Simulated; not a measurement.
Born–Oppenheimer molecular dynamics of C2H6O + H4N (14 atoms, charge 1, multiplicity 1). It starts from a relaxed structure.

Method: RKS BLYP-D4/STO-3G.

```yaml
ensemble: NVT, Langevin thermostat
time_step: 0.25 fs
steps_asked: 400
set_temperature: 500 K
friction: 0.05 /fs
seed: 575841
```

First frame:

```xyz
14
Properties=species:S:1:pos:R:3
N -0.230 0.093 -2.127
H -0.974 0.758 -2.495
H -0.686 -0.864 -2.051
H 0.290 0.483 -1.043
H 0.508 0.017 -2.888
C -0.655 -0.450 1.563
C 0.806 -0.165 1.083
O 0.871 0.875 -0.031
H -0.611 -1.209 2.372
H -1.283 -0.851 0.742
H -1.124 0.468 1.974
H 1.292 -1.070 0.645
H 1.443 0.227 1.914
H 0.353 1.689 0.342
```

**Question.** How far do the bonds stretch over the last three quarters of this one trajectory? (Pairs bonded in most of those frames.)

**Answer.** 
```tsv
bond	mean (Å)	spread (Å)	shortest	longest
N1–H2	1.067	0.023	1.02	1.12
N1–H3	1.066	0.020	1.03	1.12
N1–H5	1.070	0.032	1.00	1.13
C6–C7	1.559	0.029	1.51	1.63
C6–H9	1.119	0.047	1.03	1.21
C6–H10	1.110	0.027	1.04	1.18
C6–H11	1.111	0.025	1.06	1.15
C7–O8	1.542	0.044	1.45	1.60
C7–H12	1.120	0.026	1.07	1.18
C7–H13	1.124	0.031	1.04	1.20
O8–H14	1.039	0.031	0.98	1.10
```

Pairs bonded in part of these frames only: N1–H4 41 %, H4–O8 30 %.

Mean temperature of the second half: 491 K. A run of 0.1 ps of so small a system gives no equilibrium averages. Limits of this set-up: minimal basis.

The run took 6.5 min on 1 thread of Intel(R) Xeon(R) 6975P-C (Granite Rapids), with other jobs on the host, peak memory 0.1 GiB.
